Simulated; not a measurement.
Input for the program: R-CCSD(T)/aug-cc-pVTZ on NH3 (SMILES N) with ghost functions, monomers drawn apart or pushed together.

Input:
```yaml
crystal:
  periodic: [false, false, false]
  atoms:
    - {symbol: N, position_ang: [0.26345380, -0.02254708, 0.44609692]}
    - {symbol: H, position_ang: [1.19578216, 0.03114137, 0.05176046]}
    - {symbol: H, position_ang: [-0.17631292, -0.87701481, 0.12344239]}
    - {symbol: H, position_ang: [-0.27657851, 0.76685154, 0.11019515]}
basis:
  gaussian:
    orbitals: aug-cc-pVTZ
    ghost_atoms:
      - {symbol: Br, position_ang: [0.46525502, 0.02592023, 4.92586481]}
      - {symbol: H, position_ang: [0.39715188, 0.00954956, 3.41389766]}
magnetization: {spin_polarized: false}
correlation: {method: ccsd_t, electrons: outside_noble_gas}
scf: {lower_state_search: off}
```

The head of its log:

```
WARN dft: RAYON_NUM_THREADS=2 ignored (pool sized by the plan → 2); use --threads N
Functional definition: HF
these checks for a lower state are left out or cut short: stability, starts, cluster_reference, orbital_swaps, neighbouring_geometries, increment
integrals: 0.78 GiB planned
1098 factors; integrals over basis functions are off by at most 6.8e-4 eV
mean field: 0.39 GiB planned
mean field evaluation 1: about -1527.8203 eV, gradient 3.2e1 eV
mean field evaluation 2: about -1527.8205 eV, gradient 3.2e1 eV
mean field evaluation 4: about -1529.8168 eV, gradient 1.6e0 eV
mean field evaluation 8: about -1529.8286 eV, gradient 6.9e-4 eV
mean field -1529.82855070 eV, -56.2201622833 hartree, gradient 8.5e-7 eV, S^2 0.000000; 0 other end points of the search recorded, 0 dependent functions left out
1 core orbitals not correlated
reference -1529.82855070 eV, -56.2201622833 hartree; 4, 4 occupied and 192, 192 virtual orbitals, 1098 factors
```

### Question
What total energy does the run end on?

### Answer
-56.4804 hartree (reference determinant -56.2202, T1 diagnostic 0.008).
